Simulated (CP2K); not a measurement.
# A workflow on C3H6F2 (1,3-difluoropropane), part 3 of 4

CP2K 2026.2.

## 4. The doublet cation: a structure relaxation at IPEA1-xTB (run 3)

File gas.inp:

```
&GLOBAL
    PROJECT gas
    RUN_TYPE GEO_OPT
    PRINT_LEVEL LOW
&END
&MOTION
    &GEO_OPT
        OPTIMIZER BFGS
        MAX_ITER 100
        MAX_FORCE 4.5E-04
        RMS_FORCE 3.0E-04
    &END
    &PRINT
        &TRAJECTORY
            &EACH
                GEO_OPT 1
            &END
        &END
        &FORCES ON
            &EACH
                GEO_OPT 1
            &END
        &END
        &RESTART OFF
        &END
        &RESTART_HISTORY OFF
        &END
    &END
&END
&FORCE_EVAL
    METHOD QUICKSTEP
    &DFT
        CHARGE 1
        MULTIPLICITY 2
        SPIN_POLARIZED T
        &QS
            METHOD XTB
            EPS_DEFAULT 1.0E-10
            &XTB
                GFN_TYPE TBLITE
                &TBLITE
                    METHOD IPEA1
                &END
                CHECK_ATOMIC_CHARGES F
            &END
        &END
        &POISSON
            PERIODIC NONE
            POISSON_SOLVER ANALYTIC
        &END
        &SCF
            SCF_GUESS ATOMIC
            EPS_SCF 1.0E-07
            MAX_SCF 150
            ADDED_MOS 8
            &DIAGONALIZATION
                ALGORITHM STANDARD
            &END
            &MIXING
                METHOD DIRECT_P_MIXING
                ALPHA 0.4
            &END
            &SMEAR ON
                METHOD FERMI_DIRAC
                ELECTRONIC_TEMPERATURE [K] 300
            &END
        &END
        &PRINT
            &MOMENTS
                PERIODIC F
                REFERENCE COM
                MAX_MOMENT 1
            &END
            &MULLIKEN OFF
            &END
            &HIRSHFELD OFF
            &END
        &END
    &END
    &SUBSYS
        &CELL
            ABC 13.9 13.6 12.9
            PERIODIC NONE
        &END
        &COORD
            F      4.965187     8.206002     6.470143
            C      6.259132     7.824775     6.769803
            C      6.552654     6.493222     6.089959
            C      7.895309     5.945425     6.542892
            F      8.872436     6.903511     6.326047
            H      6.328848     7.750260     7.857169
            H      6.916811     8.618077     6.413708
            H      6.551234     6.627151     5.005794
            H      5.776649     5.768964     6.349687
            H      7.906312     5.720356     7.612313
            H      8.189040     5.058460     5.977096
        &END
        &TOPOLOGY
            &CENTER_COORDINATES
            &END
        &END
    &END
&END
```

The run is started by

```sh
OMP_NUM_THREADS=1 cp2k.psmp gas.inp > gas.out
```

Output:

```text
CP2K| version string:                                       CP2K version 2026.2
 CP2K| Input file name                                                   gas.inp

 GLOBAL| Basis set file name                                           BASIS_SET
 GLOBAL| Potential file name                                           POTENTIAL
 GLOBAL| Coordinate file name                                      __STD_INPUT__
 GLOBAL| Method name                                                        CP2K
 GLOBAL| Project name                                                        gas
 GLOBAL| Run type                                                        GEO_OPT
 GLOBAL| FFT library                                                       FFTW3
 GLOBAL| Diagonalization library                                       ScaLAPACK
 GLOBAL| Global print level                                                  LOW
 GLOBAL| Total number of message passing processes                             1
 GLOBAL| Number of threads for this process                                    1
 GLOBAL| CPU model name                                                  UNKNOWN

 GENERATE|  Preliminary Number of Bonds generated:                             0
 GENERATE|  Achieved consistency in connectivity generation.

                  #####   #####        #     #   #     #       #
                 #     # #     #      #    ##### #     #   # #####  ####
                 #     # #           #       #   ###   #       #   #    #
                 #     #  #####     #        #   #  #  #   #   #   ######
                 #   # #       #   #         #   #   # #   #   #   #
                 #    #  #     #  #          #   #  #  # # #   #    #   #
                  #### #  #####  #           #   ###   ##  #   #     ###

                                   IPEA1-xTB
                                 Version 0.0

 TOTAL NUMBERS AND MAXIMUM NUMBERS

  Total number of            - Atomic kinds:                                   3
                             - Atoms:                                         11
                             - Shell sets:                                    27
                             - Shells:                                        27
                             - Primitive Cartesian functions:                171
                             - Cartesian basis functions:                     37
                             - Spherical basis functions:                     37

  Maximum angular momentum of the orbital basis functions:                     1

 SCF PARAMETERS         Density guess:                                    ATOMIC
                        --------------------------------------------------------
                        max_scf:                                             150
                        max_scf_history:                                       0
                        max_diis:                                              4
                        --------------------------------------------------------
                        eps_scf:                                        1.00E-07
                        eps_scf_history:                                0.00E+00
                        eps_diis:                                       1.00E-01
                        eps_eigval:                                     1.00E-05
                        --------------------------------------------------------
                        level_shift [a.u.]:                             0.000000
                        added MOs                                        21    8
                        --------------------------------------------------------
                        Mixing method:                           DIRECT_P_MIXING
                        --------------------------------------------------------
                        Smear method:                                FERMI_DIRAC
                        Electronic temperature [K]:                        300.0
                        Electronic temperature [a.u.]:                  9.50E-04
                        Accuracy threshold:                             1.00E-10
                        --------------------------------------------------------
                        No outer SCF

 BFGS| Use rational function optimization for step estimation:                NO
 BFGS| Use model Hessian for initial guess:                                  YES
 BFGS| Restart Hessian:                                                       NO
 BFGS| Trust radius:                                                       0.472

 *******************************************************************************
 ***                     STARTING GEOMETRY OPTIMIZATION                      ***
 ***                                   BFGS                                  ***
 *******************************************************************************

 Extrapolation method: initial_guess

 Spin 1

 Number of electrons:                                                         16
 Number of occupied orbitals:                                                 16
 Number of molecular orbitals:                                                37

 Spin 2

 Number of electrons:                                                         15
 Number of occupied orbitals:                                                 15
 Number of molecular orbitals:                                                23

 Number of orbital functions:                                                 37
 Number of independent orbital functions:                                     37

 SCF WAVEFUNCTION OPTIMIZATION

[... 40 lines left out ...]
 TB_DIPOLE| Ref. Point [Bohr]      13.12332308      13.38599586      12.20437844
[... 67 lines left out ...]
  Total energy (extrapolated to T->0):                        -20.89485095259890
[... 62 lines left out ...]
  Step     Update method      Time    Convergence         Total energy    Change
[... 34 lines left out ...]
 TB_DIPOLE| Derivative [a.u.]       0.00000000       0.00000000       0.00000000
[... 78 lines left out ...]
  Self-consistent dispersion energy:                            0.00000000000000
[... 34 lines left out ...]
 OPT| RMS step size is converged                                              NO
[... 62 lines left out ...]
  Total energy (extrapolated to T->0):                        -20.89707989806805
[... 62 lines left out ...]
  Step     Update method      Time    Convergence         Total energy    Change
[... 33 lines left out ...]
 TB_DIPOLE| Derivative [a.u.]       0.00000000       0.00000000       0.00000000
[... 77 lines left out ...]
  Self-consistent dispersion energy:                            0.00000000000000
[... 34 lines left out ...]
 OPT| RMS step size is converged                                              NO
[... 61 lines left out ...]
  Total energy (extrapolated to T->0):                        -20.89770805820572
[... 62 lines left out ...]
  Step     Update method      Time    Convergence         Total energy    Change
[... 34 lines left out ...]
 TB_DIPOLE| Derivative [a.u.]       0.00000000       0.00000000       0.00000000
[... 77 lines left out ...]
  Self-consistent dispersion energy:                            0.00000000000000
[... 34 lines left out ...]
 OPT| RMS step size is converged                                              NO
[... 62 lines left out ...]
  Total energy (extrapolated to T->0):                        -20.89836709826550
[... 62 lines left out ...]
  Step     Update method      Time    Convergence         Total energy    Change
[... 33 lines left out ...]
 TB_DIPOLE| Derivative [a.u.]       0.00000000       0.00000000       0.00000000
[... 77 lines left out ...]
  Self-consistent dispersion energy:                            0.00000000000000
[... 34 lines left out ...]
 OPT| RMS step size is converged                                              NO
[... 62 lines left out ...]
  Total energy (extrapolated to T->0):                        -20.89896020152469
[... 62 lines left out ...]
  Step     Update method      Time    Convergence         Total energy    Change
[... 34 lines left out ...]
 TB_DIPOLE| Derivative [a.u.]       0.00000000       0.00000000       0.00000000
[... 77 lines left out ...]
  Self-consistent dispersion energy:                            0.00000000000000
[... 34 lines left out ...]
 OPT| RMS step size is converged                                              NO
[... 60 lines left out ...]
  Total energy (extrapolated to T->0):                        -20.89935272859935
[... 62 lines left out ...]
  Step     Update method      Time    Convergence         Total energy    Change
[... 33 lines left out ...]
 TB_DIPOLE| Derivative [a.u.]       0.00000000       0.00000000       0.00000000
[... 75 lines left out ...]
  Self-consistent dispersion energy:                            0.00000000000000
[... 34 lines left out ...]
 OPT| RMS step size is converged                                              NO
[... 61 lines left out ...]
  Total energy (extrapolated to T->0):                        -20.89960536577947
[... 62 lines left out ...]
  Step     Update method      Time    Convergence         Total energy    Change
[... 31 lines left out ...]
 TB_DIPOLE| Derivative [a.u.]       0.00000000       0.00000000       0.00000000
[... 76 lines left out ...]
  Self-consistent dispersion energy:                            0.00000000000000
[... 34 lines left out ...]
 OPT| RMS step size is converged                                              NO
[... 61 lines left out ...]
  Total energy (extrapolated to T->0):                        -20.89968447201063
[... 62 lines left out ...]
  Step     Update method      Time    Convergence         Total energy    Change
[... 31 lines left out ...]
 TB_DIPOLE| Derivative [a.u.]       0.00000000       0.00000000       0.00000000
[... 75 lines left out ...]
  Self-consistent dispersion energy:                            0.00000000000000
[... 34 lines left out ...]
 OPT| RMS step size is converged                                              NO
[... 59 lines left out ...]
  Total energy (extrapolated to T->0):                        -20.89972192471946
[... 1 line left out ...]
 TB_DIPOLE| Dipole type                                             non-periodic
 TB_DIPOLE| Ref. Point [Bohr]      13.06682728      13.42562533      12.45855853
 TB_DIPOLE| Moment [a.u.]           0.16348917      -1.24679782      -0.30917730
 TB_DIPOLE| Moment [Debye]          0.41554797      -3.16904366      -0.78585023
 TB_DIPOLE| Derivative [a.u.]       0.00000000       0.00000000       0.00000000

 ENERGY| Total FORCE_EVAL ( QS ) energy [hartree]            -20.899778980431769

 OPT| **************************************************************************
 OPT| Step number                                                             25
 OPT| Optimization method                                                   BFGS
 OPT| Total energy [hartree]                                      -20.8997789804
 OPT| Effective energy change [hartree]                            -0.0000022588
 OPT| Predicted energy change [hartree]                            -0.0000014538
 OPT| Scaling factor                                                0.0000000000
 OPT| Step size                                                     0.0027485856
 OPT| Trust radius                                                  0.4724315332
 OPT| Decrease in energy                                                     YES
 OPT| Used time [s]                                                        0.049
 OPT|
 OPT| Maximum step size                                             0.0027485856
 OPT| Convergence limit for maximum step size                       0.0030000000
 OPT| Maximum step size is converged                                         YES
 OPT|
 OPT| RMS step size                                                 0.0013608871
 OPT| Convergence limit for RMS step size                           0.0015000000
 OPT| RMS step size is converged                                             YES
 OPT|
 OPT| Maximum gradient                                              0.0003693214
 OPT| Convergence limit for maximum gradient                        0.0004500000
 OPT| Maximum gradient is converged                                          YES
 OPT|
 OPT| RMS gradient                                                  0.0001307964
 OPT| Convergence limit for RMS gradient                            0.0003000000
 OPT| RMS gradient is converged                                              YES
 OPT| **************************************************************************
 OPT| Estimated peak process memory after this step [MiB]                    144

 *******************************************************************************
 ***                    GEOMETRY OPTIMIZATION COMPLETED                      ***
 *******************************************************************************

 write_final_structure: Optimization converged, writing XYZ file gladly:
  gas-FINAL-1_25.xyz

 write_final_structure: Optimization converged, writing CIF file gladly:
  gas-FINAL-1_25.cif

 write_final_structure: Done!

                    Reevaluating energy at the minimum

 Extrapolation method: ASPC

 Spin 1

 Number of electrons:                                                         16
 Number of occupied orbitals:                                                 16
 Number of molecular orbitals:                                                37

 Spin 2

 Number of electrons:                                                         15
 Number of occupied orbitals:                                                 16
 Number of molecular orbitals:                                                23

 Number of orbital functions:                                                 37
 Number of independent orbital functions:                                     37

 SCF WAVEFUNCTION OPTIMIZATION

  Step     Update method      Time    Convergence         Total energy    Change
  ------------------------------------------------------------------------------
     1 TBLite/Diag 0.40E+00    0.0     0.00129456       -20.8997789804 -2.09E+01
     2 TBLite/Diag 0.40E+00    0.0     0.00000042       -20.8997789804  9.59E-14
     3 TBLite/Diag 0.40E+00    0.0     0.00000024       -20.8997789804 -1.74E-13
     4 TBLite/Diag 0.40E+00    0.0     1.4471E-09       -20.8997789804  1.78E-14

  *** SCF run converged in     4 steps ***

  Core Hamiltonian energy:                                    -21.20458358448754
  Repulsive potential energy:                                   0.19915529254354
  Electrostatic energy:                                         0.11068986994710
  Self-consistent dispersion energy:                            0.00000000000000
  Non-self consistent dispersion energy:                       -0.00272782154153
  Correction for halogen bonding:                               0.00000000000000
  Electronic entropic energy:                                  -0.00011411147420
  Fermi energy:                                                -0.65463623288132

  Total energy:                                               -20.89977898043176
  Total energy (extrapolated to T->0):                        -20.89972192469466

 TB_DIPOLE| Dipole type                                             non-periodic
 TB_DIPOLE| Ref. Point [Bohr]      13.06682728      13.42562533      12.45855853
 TB_DIPOLE| Moment [a.u.]           0.16348951      -1.24679826      -0.30917725
 TB_DIPOLE| Moment [Debye]          0.41554886      -3.16904477      -0.78585011
 TB_DIPOLE| Derivative [a.u.]       0.00000000       0.00000000       0.00000000

 ENERGY| Total FORCE_EVAL ( QS ) energy [hartree]            -20.899778980431758

 MEMORY| Estimated peak process memory [MiB]                                 144

 -------------------------------------------------------------------------------
 -                                                                             -
 -                                T I M I N G                                  -
 -                                                                             -
 -------------------------------------------------------------------------------
 SUBROUTINE                       CALLS  ASD         SELF TIME        TOTAL TIME
                                MAXIMUM       AVERAGE  MAXIMUM  AVERAGE  MAXIMUM
 CP2K                                 1  1.0    0.003    0.003    1.502    1.502
 cp_geo_opt                           1  2.0    0.000    0.000    1.494    1.494
 geoopt_bfgs                          1  3.0    0.006    0.006    1.494    1.494
 cp_eval_at                          27  4.0    0.004    0.004    1.468    1.468
 qs_forces                           26  5.0    0.002    0.002    1.441    1.441
 qs_energies                         27  6.0    0.001    0.001    1.306    1.306
 scf_env_do_scf                      27  7.0    0.001    0.001    1.032    1.032
 scf_env_do_scf_inner_loop          340  8.0    0.041    0.041    1.029    1.029
 qs_scf_new_mos                     340  9.0    0.004    0.004    0.874    0.874
 cp_dbcsr_plus_fm_fm_t              786 10.9    0.007    0.007    0.502    0.502
 calculate_dm_sparse                734 10.0    0.003    0.003    0.474    0.474
 dbcsr_multiply_generic            1026 12.0    0.027    0.027    0.449    0.449
 make_m2s                          2052 13.0    0.014    0.014    0.215    0.215
 copy_dbcsr_to_fm                  1574 10.6    0.010    0.010    0.197    0.197
 init_scf_run                        27  7.0    0.000    0.000    0.192    0.192
 -------------------------------------------------------------------------------

 -------------------------------------------------------------------------------
```

Wall time 1.8 s (1 thread of Arm Neoverse V1, shared host).

Steps, from the record of the run:

```csv
step,energy from the first frame kept (eV),largest force (eV/Å)
1,0.0000,1.1088
3,-0.0535,0.3025
5,-0.0675,0.2157
7,-0.0779,0.2758
9,-0.0907,0.2924
11,-0.1020,0.2999
13,-0.1121,0.2981
15,-0.1204,0.2363
17,-0.1255,0.2090
19,-0.1298,0.1138
21,-0.1323,0.1371
23,-0.1329,0.0350
25,-0.1331,0.0194
26,-0.1331,0.0194
```

After the run. Bond lengths: F1–C2 1.339 Å, C2–C3 1.492 Å, C3–C4 1.498 Å, C4–F5 1.352 Å, C2–H6 1.103 Å, C2–H7 1.101 Å, C3–H8 1.107 Å, C3–H9 1.101 Å, C4–H10 1.101 Å, C4–H11 1.100 Å. Some angles: F1–C2–C3 111.7°, C2–C3–C4 114.7°, C3–C4–F5 111.0°, F1–C2–H6 107.9°, F1–C2–H7 108.1°, C3–C2–H6 112.3°, C3–C2–H7 113.5°, C2–C3–H8 108.5°, C2–C3–H9 111.3°, C4–C3–H8 109.7°.

[end of part 3 of 4]
